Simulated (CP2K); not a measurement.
# AM1 run of AlH3SO (SMILES [OH][AlH][SH]), part 2 of 2

CP2K 2026.2.

### 3 The distorted shape at the same level

File qs.inp:

```
&FORCE_EVAL
  METHOD QS
  &DFT
    &QS
      METHOD AM1
      EPS_DEFAULT 1.0E-10
      &SE
        &COULOMB
          CUTOFF [angstrom] 50
          RC_RANGE [angstrom] 0
        &END COULOMB
        &EXCHANGE
          CUTOFF [angstrom] 50
          RC_RANGE [angstrom] 0
        &END EXCHANGE
      &END SE
    &END QS
    &POISSON
      PERIODIC NONE
      POISSON_SOLVER ANALYTIC
    &END POISSON
    &SCF
      SCF_GUESS ATOMIC
      EPS_SCF 1.0E-06
      MAX_SCF 30
      &OT
        MINIMIZER DIIS
        PRECONDITIONER FULL_SINGLE_INVERSE
      &END OT
      &OUTER_SCF
        EPS_SCF 1.0E-06
        MAX_SCF 5
      &END OUTER_SCF
    &END SCF
    &PRINT
      &MOMENTS
        PERIODIC F
        REFERENCE COM
        MAX_MOMENT 1
      &END MOMENTS
      &MO_CUBES
        NLUMO 3
        NHOMO -1
        WRITE_CUBE F
      &END MO_CUBES
      &HIRSHFELD OFF
      &END HIRSHFELD
    &END PRINT
  &END DFT
  &SUBSYS
    &CELL
      ABC 14.6 14.4 15.6
      PERIODIC NONE
    &END CELL
    &COORD
      O     -1.010922    -0.675152    -0.955643
      Al     0.356027     0.417376    -0.562679
      S      1.158456     0.435752     1.528113
      H     -1.450474    -1.154549    -0.266069
      H      0.814048     1.222770    -1.713880
      H      0.368874    -0.428578     1.838045
    &END COORD
    &TOPOLOGY
      &CENTER_COORDINATES
      &END CENTER_COORDINATES
    &END TOPOLOGY
  &END SUBSYS
&END FORCE_EVAL

&GLOBAL
  PROJECT_NAME qs
  RUN_TYPE ENERGY
  PRINT_LEVEL MEDIUM
&END GLOBAL
```

On the command line:

```bash
OMP_NUM_THREADS=1 cp2k.psmp -i qs.inp -o qs.out
```

Standard output:

```text
CP2K| version string:                                       CP2K version 2026.2
 CP2K| Input file name                                                    qs.inp

 GLOBAL| Basis set file name                                           BASIS_SET
 GLOBAL| Potential file name                                           POTENTIAL
 GLOBAL| Coordinate file name                                      __STD_INPUT__
 GLOBAL| Method name                                                        CP2K
 GLOBAL| Project name                                                         qs
 GLOBAL| Run type                                                         ENERGY
 GLOBAL| FFT library                                                       FFTW3
 GLOBAL| Diagonalization library                                       ScaLAPACK
 GLOBAL| Global print level                                               MEDIUM
 GLOBAL| Total number of message passing processes                             1
 GLOBAL| Number of threads for this process                                    1
 GLOBAL| CPU model name                          AMD EPYC 9R45 96-Core Processor

 CELL| Volume [angstrom^3]:                                          3279.744000
 CELL| Vector a [angstrom]:      14.600     0.000     0.000   |a| =    14.600000
 CELL| Vector b [angstrom]:       0.000    14.400     0.000   |b| =    14.400000
 CELL| Vector c [angstrom]:       0.000     0.000    15.600   |c| =    15.600000
 CELL| Angle (b,c), alpha [degree]:                                    90.000000
 CELL| Angle (a,c), beta  [degree]:                                    90.000000
 CELL| Angle (a,b), gamma [degree]:                                    90.000000
 CELL| Numerically orthorhombic:                                             YES
 CELL| Periodicity                                                          NONE

 GENERATE|  Preliminary Number of Bonds generated:                             0
 GENERATE|  Achieved consistency in connectivity generation.

                                   2008 - 2015

 SEMIEMPIRICAL|                             Coulomb Integral cutoff/taper values
 SEMIEMPIRICAL| Cutoff [a.u.]                                             94.486
 SEMIEMPIRICAL| Taper  [a.u.]                                             94.486
 SEMIEMPIRICAL| Range  [a.u.]                                              0.000

 SEMIEMPIRICAL|                            Exchange Integral cutoff/taper values
 SEMIEMPIRICAL| Cutoff [a.u.]                                             94.486
 SEMIEMPIRICAL| Taper  [a.u.]                                             94.486
 SEMIEMPIRICAL| Range  [a.u.]                                              0.000

 ATOMIC KIND INFORMATION

  1. Atomic kind: O                                     Number of atoms:       1

     Orbital Basis Set                                             Oxygen_STO-6G

       Number of orbital shell sets:                                           2
       Number of orbital shells:                                               2
       Number of primitive Cartesian functions:                               12
       Number of Cartesian basis functions:                                    4
       Number of spherical basis functions:                                    4
       Norm type:                                                              2

     AE Potential information for                                         Oxygen
       Gaussian exponent of the core charge distribution:               3.753049
       Electronic configuration (s p d ...):                       2   4   0   0

  2. Atomic kind: Al                                    Number of atoms:       1

     Orbital Basis Set                                          Aluminium_STO-6G

       Number of orbital shell sets:                                           2
       Number of orbital shells:                                               2
       Number of primitive Cartesian functions:                               12
       Number of Cartesian basis functions:                                    4
       Number of spherical basis functions:                                    4
       Norm type:                                                              2

     AE Potential information for                                      Aluminium
       Gaussian exponent of the core charge distribution:               1.436369
       Electronic configuration (s p d ...):                       2   1   0   0

  3. Atomic kind: S                                     Number of atoms:       1

     Orbital Basis Set                                             Sulfur_STO-6G

       Number of orbital shell sets:                                           2
       Number of orbital shells:                                               2
       Number of primitive Cartesian functions:                               12
       Number of Cartesian basis functions:                                    4
       Number of spherical basis functions:                                    4
       Norm type:                                                              2

     AE Potential information for                                         Sulfur
       Gaussian exponent of the core charge distribution:               1.922338
       Electronic configuration (s p d ...):                       2   4   0   0

  4. Atomic kind: H                                     Number of atoms:       3

     Orbital Basis Set                                           Hydrogen_STO-6G

       Number of orbital shell sets:                                           1
       Number of orbital shells:                                               1
       Number of primitive Cartesian functions:                                6
       Number of Cartesian basis functions:                                    1
       Number of spherical basis functions:                                    1
       Norm type:                                                              2

     AE Potential information for                                       Hydrogen
       Gaussian exponent of the core charge distribution:              12.500000
       Electronic configuration (s p d ...):                       1   0   0   0

 MOLECULE KIND INFORMATION

 All atoms are their own molecule, skipping detailed information

 TOTAL NUMBERS AND MAXIMUM NUMBERS

  Total number of            - Atomic kinds:                                   4
                             - Atoms:                                          6
                             - Shell sets:                                     9
                             - Shells:                                         9
                             - Primitive Cartesian functions:                 54
                             - Cartesian basis functions:                     15
                             - Spherical basis functions:                     15

  Maximum angular momentum of the orbital basis functions:                     1

 MODULE QUICKSTEP: ATOMIC COORDINATES IN ANGSTROM

   Atom Kind Element         X             Y             Z       Z(eff)     Mass
      1    1 O     8      6.435087      6.490738      6.782275   6.0000  15.9994
      2    2 Al   13      7.802036      7.583266      7.175238   3.0000  26.9815
      3    3 S    16      8.604465      7.601642      9.266030   6.0000  32.0650
      4    4 H     1      5.995535      6.011341      7.471849   1.0000   1.0079
      5    4 H     1      8.260057      8.388660      6.024037   1.0000   1.0079
      6    4 H     1      7.814883      6.737312      9.575962   1.0000   1.0079

 SCF PARAMETERS         Density guess:                                    ATOMIC
                        --------------------------------------------------------
                        max_scf:                                              30
                        max_scf_history:                                       0
                        max_diis:                                              4
                        --------------------------------------------------------
                        eps_scf:                                        1.00E-06
                        eps_scf_history:                                0.00E+00
                        eps_diis:                                       0.00E+00
                        eps_eigval:                                     1.00E-05
                        --------------------------------------------------------
                        level_shift [a.u.]:                             0.000000
                        --------------------------------------------------------
                        Outer loop SCF in use
                        No variables optimised in outer loop
                        eps_scf                                         1.00E-06
                        max_scf                                                5
                        No outer loop optimization
                        step_size                                       5.00E-01

 PW_GRID| Information for grid number                                          1
 PW_GRID| Cutoff [a.u.]                                                      1.0
 PW_GRID| spherical cutoff:                                                   NO
 PW_GRID|   Bounds   1             -7       7                Points:          15
 PW_GRID|   Bounds   2             -7       7                Points:          15
 PW_GRID|   Bounds   3             -7       7                Points:          15
 PW_GRID| Volume element (a.u.^3)   6.558         Volume (a.u.^3)     22132.8099
 PW_GRID| Grid span                                                    FULLSPACE

 POISSON| Solver                                                        ANALYTIC
 POISSON| Periodicity                                                       NONE

 Extrapolation method: initial_guess

 Number of electrons:                                                         18
 Number of occupied orbitals:                                                  9
 Number of molecular orbitals:                                                 9

 Number of orbital functions:                                                 15
 Number of independent orbital functions:                                     15

 SCF WAVEFUNCTION OPTIMIZATION

  ----------------------------------- OT ---------------------------------------
  Minimizer      : DIIS                : direct inversion
                                         in the iterative subspace
                                         using   7 DIIS vectors
                                         safer DIIS on
  Preconditioner : FULL_SINGLE_INVERSE : inversion of
                                         H + eS - 2*(Sc)(c^T*H*c+const)(Sc)^T
  Precond_solver : DEFAULT
  stepsize       :    0.08000000                  energy_gap     :    0.08000000
  eps_taylor     :   0.10000E-15                  max_taylor     :             4
  ----------------------------------- OT ---------------------------------------

  Step     Update method      Time    Convergence         Total energy    Change
  ------------------------------------------------------------------------------
     1 OT DIIS     0.80E-01    0.0     0.45051268       -19.6924164845 -1.97E+01
     2 OT DIIS     0.80E-01    0.0     0.20488716       -20.8510819431 -1.16E+00
     3 OT DIIS     0.80E-01    0.0     0.16417729       -21.1245425963 -2.73E-01
     4 OT DIIS     0.80E-01    0.0     0.14526887       -21.4263265999 -3.02E-01
     5 OT DIIS     0.80E-01    0.0     0.07901707       -21.9608266928 -5.35E-01
     6 OT DIIS     0.80E-01    0.0     0.08077649       -21.9868508624 -2.60E-02
     7 OT DIIS     0.80E-01    0.0     0.06157598       -22.0999635700 -1.13E-01
     8 OT DIIS     0.80E-01    0.0     0.04512700       -22.2019008783 -1.02E-01
     9 OT DIIS     0.80E-01    0.0     0.03085512       -22.2729933775 -7.11E-02
    10 OT DIIS     0.80E-01    0.0     0.02867525       -22.2609852103  1.20E-02
    11 OT DIIS     0.80E-01    0.0     0.01365267       -22.2941434754 -3.32E-02
    12 OT DIIS     0.80E-01    0.0     0.01103076       -22.2962911096 -2.15E-03
    13 OT DIIS     0.80E-01    0.0     0.00723923       -22.2998905511 -3.60E-03
    14 OT DIIS     0.80E-01    0.0     0.00505473       -22.3017894387 -1.90E-03
    15 OT DIIS     0.80E-01    0.0     0.00294736       -22.3021376318 -3.48E-04
    16 OT DIIS     0.80E-01    0.0     0.00221767       -22.3024620021 -3.24E-04
    17 OT DIIS     0.80E-01    0.0     0.00174699       -22.3026152762 -1.53E-04
    18 OT DIIS     0.80E-01    0.0     0.00129056       -22.3027088675 -9.36E-05
    19 OT DIIS     0.80E-01    0.0     0.00115775       -22.3027553352 -4.65E-05
    20 OT DIIS     0.80E-01    0.0     0.00093504       -22.3028335953 -7.83E-05
    21 OT DIIS     0.80E-01    0.0     0.00075924       -22.3028981595 -6.46E-05
    22 OT DIIS     0.80E-01    0.0     0.00059412       -22.3029458701 -4.77E-05
    23 OT DIIS     0.80E-01    0.0     0.00047539       -22.3029762678 -3.04E-05
    24 OT DIIS     0.80E-01    0.0     0.00034814       -22.3029970394 -2.08E-05
    25 OT DIIS     0.80E-01    0.0     0.00027847       -22.3030051039 -8.06E-06
    26 OT DIIS     0.80E-01    0.0     0.00019954       -22.3030116282 -6.52E-06
    27 OT DIIS     0.80E-01    0.0     0.00016640       -22.3030133623 -1.73E-06
    28 OT DIIS     0.80E-01    0.0     0.00012866       -22.3030147114 -1.35E-06
    29 OT DIIS     0.80E-01    0.0     0.00009831       -22.3030154893 -7.78E-07
    30 OT DIIS     0.80E-01    0.0     0.00008204       -22.3030158317 -3.42E-07

  Leaving inner SCF loop after reaching    30 steps.

  Core-core repulsion energy [eV]:                            651.96398343335636
  Core Hamiltonian energy [eV]:                              -990.48523649858578
  Two-electron integral energy [eV]:                         -536.74934377880834
  Electronic energy [eV]:                                   -1258.85990838798989

  Total energy [eV]:                                         -606.89592495463353

  Atomic reference energy [eV]:                               604.12898928622951
  Heat of formation [kcal/mol]:                               -63.80705738444017

  outer SCF iter =    1 RMS gradient =   0.82E-04 energy =        -22.3030158317

  ----------------------------------- OT ---------------------------------------
  Minimizer      : DIIS                : direct inversion
                                         in the iterative subspace
                                         using   7 DIIS vectors
                                         safer DIIS on
  Preconditioner : FULL_SINGLE_INVERSE : inversion of
                                         H + eS - 2*(Sc)(c^T*H*c+const)(Sc)^T
  Precond_solver : DEFAULT
  stepsize       :    0.08000000                  energy_gap     :    0.08000000
  eps_taylor     :   0.10000E-15                  max_taylor     :             4
  ----------------------------------- OT ---------------------------------------

  Step     Update method      Time    Convergence         Total energy    Change
  ------------------------------------------------------------------------------
     1 OT DIIS     0.80E-01    0.0     0.00014372       -22.3030160518 -2.20E-07
     2 OT DIIS     0.80E-01    0.0     0.00011650       -22.3030162534 -2.02E-07
     3 OT DIIS     0.80E-01    0.0     0.00003900       -22.3030166448 -3.91E-07
     4 OT DIIS     0.80E-01    0.0     0.00002426       -22.3030166820 -3.72E-08
     5 OT DIIS     0.80E-01    0.0     0.00001018       -22.3030167035 -2.15E-08
     6 OT DIIS     0.80E-01    0.0     0.00000542       -22.3030167073 -3.86E-09
     7 OT DIIS     0.80E-01    0.0     0.00000291       -22.3030167085 -1.18E-09
     8 OT DIIS     0.80E-01    0.0     0.00000126       -22.3030167089 -3.42E-10
     9 OT DIIS     0.80E-01    0.0     0.00000084       -22.3030167089 -4.15E-11

  *** SCF run converged in     9 steps ***

  Core-core repulsion energy [eV]:                            651.96398343335636
  Core Hamiltonian energy [eV]:                              -990.49134349767269
  Two-electron integral energy [eV]:                         -536.73717752109985
  Electronic energy [eV]:                                   -1258.85993225822267

  Total energy [eV]:                                         -606.89594882486620

  Atomic reference energy [eV]:                               604.12898928622951
  Heat of formation [kcal/mol]:                               -63.80760784512601

  outer SCF iter =    2 RMS gradient =   0.84E-06 energy =        -22.3030167089
  outer SCF loop converged in   2 iterations or   39 steps

 POPULATION ANALYSIS

  # Atom   Element   Kind        Atomic population                    Net charge
       1      O         1                 6.473881                     -0.473881
       2      Al        2                 2.580110                      0.419890
       3      S         3                 6.153082                     -0.153082
       4      H         4                 0.789255                      0.210745
       5      H         4                 1.016740                     -0.016740
       6      H         4                 0.986931                      0.013069
 # Total charge                          18.000000                     -0.000000

 SE_DIPOLE| Dipole type                                             non-periodic
 SE_DIPOLE| Moment [a.u.]           0.34383498       0.31568932      -0.21541211
 SE_DIPOLE| Moment [Debye]          0.87394126       0.80240214      -0.54752292
 SE_DIPOLE| Derivative [a.u.]       0.00000000       0.00000000       0.00000000

 *** WARNING in qs_scf_post_se.F:140 :: Printing of MO cube files not ***
 *** implemented for Semi-Empirical method.                           ***

 ENERGY| Total FORCE_EVAL ( QS ) energy [hartree]            -22.303016708892628

 MEMORY| Estimated peak process memory [MiB]                                 188

 -------------------------------------------------------------------------------
 ----                             MULTIGRID INFO                            ----
 -------------------------------------------------------------------------------
 total grid count     :          1806              cutoff [a.u.]            1.00

 -------------------------------------------------------------------------------
 -                                                                             -
 -                                T I M I N G                                  -
 -                                                                             -
 -------------------------------------------------------------------------------
 SUBROUTINE                       CALLS  ASD         SELF TIME        TOTAL TIME
                                MAXIMUM       AVERAGE  MAXIMUM  AVERAGE  MAXIMUM
 CP2K                                 1  1.0    0.003    0.003    0.233    0.233
 qs_energies                          1  2.0    0.000    0.000    0.225    0.225
 scf_env_do_scf                       1  3.0    0.000    0.000    0.223    0.223
 scf_env_do_scf_inner_loop           39  4.0    0.002    0.002    0.215    0.215
 qs_scf_new_mos                      39  5.0    0.000    0.000    0.195    0.195
 qs_scf_loop_do_ot                   39  6.0    0.000    0.000    0.195    0.195
 ot_scf_mini                         39  7.0    0.000    0.000    0.186    0.186
 dbcsr_multiply_generic             789 10.2    0.010    0.010    0.164    0.164
 ot_mini                             39  8.0    0.000    0.000    0.124    0.124
 qs_ot_get_derivative                39  9.0    0.000    0.000    0.103    0.103
 make_m2s                          1578 11.2    0.005    0.005    0.082    0.082
 qs_ot_get_derivative_diag           29 10.0    0.000    0.000    0.063    0.063
 make_images                       1578 12.2    0.013    0.013    0.049    0.049
 qs_ot_get_p                         41  7.9    0.000    0.000    0.045    0.045
 multiply_cannon                    789 11.2    0.018    0.018    0.034    0.034
 -------------------------------------------------------------------------------

 -------------------------------------------------------------------------------
```

Run time: 1 s. Hardware: 1 thread of AMD EPYC 9R45 (Zen 5), shared host; peak memory 0.19 GiB.

### 4 What came out

What follows sums up all 2 parts.

Level: AM1.

| quantity | value |
| --- | --- |
| first shape: total energy | -22.30325 Eh |
| first shape: dipole moment | 2.14 D |
| first shape: heat of formation | -64.0 kcal/mol |
| distorted shape: total energy | -22.30302 Eh |
| distorted shape: dipole moment | 1.31 D |
| distorted shape: heat of formation | -63.8 kcal/mol |
| energy change with the atoms displaced | 0.006 eV |

With the atoms displaced the energy rises by 0.01 eV (0.6 kJ/mol). The first shape isn't relaxed at this level, so the change isn't measured from a minimum.
